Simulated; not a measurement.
Results of r²SCAN (plane waves, PAW) for chalcopyrite CuGaS2.

Settings: plane-wave cutoff 560 eV, 10×10×10 k mesh, Fermi–Dirac smearing 0.01 eV, no spin polarisation, scalar-relativistic PAW data made under PBE.

On both sides of the equilibrium volume: at 18.216 Å³/atom the pressure is 1.81 GPa and the direct gap at Γ 1.363 eV; at 18.960 Å³/atom they are -1.62 GPa and 1.145 eV. The fitted bulk modulus is 85.7 GPa.

Task: Work out the volume deformation potential of this gap and its pressure coefficient, in two ways.

Result: a_V = dE_g/d ln V = (1.145 − 1.363)/ln(18.960/18.216) = -5.45 eV. Since dP = −B d ln V, dE_g/dP = −a_V/B = 64 meV/GPa. Straight from the pressures: (1.363 − 1.145)/(1.81 − (-1.62)) = 64 meV/GPa. At this level and over this range the gap at Γ widens under pressure.

Spin–orbit coupling is not included.

Note: the bulk modulus comes from volumes at which shape and atoms were relaxed.
